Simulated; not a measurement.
Isolated molecules relaxed with PBE0-D4/def2-TZVP; ΔE leaves out vibrations. CBS: MP2 limit from def2 TZ/QZ plus the TZ coupled-cluster correction, frozen cores. DFT in def2-TZVPP. B3LYP here is the variant with VWN-RPA as its local correlation; programs differ in this. One conformer a species, not always the lowest.

Reaction (isomerisation): `C/C=C\OC` → `C=COCC`

**Question.** Is it downhill or uphill in electronic energy at CCSD(T)/CBS, and by how much? (Estimate.)

**Answer.** The calculation gave: Downhill: ΔE = -3.7 kcal/mol.

**Question.** What do these levels give: r2SCAN-D4, B97M-V, r2SCAN0-D4, CAM-B3LYP-D4, revPBE, BLYP, B3LYP, HF/def2-SVP, CCSD(T)/def2-SVP, HF/def2-TZVPP, CCSD(T)/def2-TZVPP, HF/CBS(def2)? (Estimate.)

**Answer.** The program gave: r2SCAN-D4 -3.5, B97M-V -3.4, r2SCAN0-D4 -3.5, CAM-B3LYP-D4 -3.3, revPBE -2.3, BLYP -2.5, B3LYP -2.7, HF/def2-SVP -2.8, CCSD(T)/def2-SVP -3.2, HF/def2-TZVPP -3.1, CCSD(T)/def2-TZVPP -3.6, HF/CBS(def2) -3.1 kcal/mol.

Largest T1 diagnostic among the species: 0.012.

Leaving LDA and LC-ωPBE aside and taking each functional with its dispersion term where it has one, the values, not all of them listed here, spread over 0.8 kcal/mol, from ωB97M-V to BLYP-D4. LDA lies −0.9 kcal/mol from PBE without D4.

Wall times of runs on species here (13 atoms): LC-wPBE/def2-TZVPP single point, 0.9 s; B3LYP-D4/def2-TZVPP single point (2 runs), 1.6 to 4.4 s each; B97M-V/def2-TZVPP single point (2 runs), 2.5 to 9.5 s each; CCSD(T)/def2-TZVPP single point (2 runs), 50 s to 3.4 min each. They ran on 4 threads of AMD EPYC 9R45 or Arm Neoverse V1. The hosts were shared with other jobs. The program was a development build.
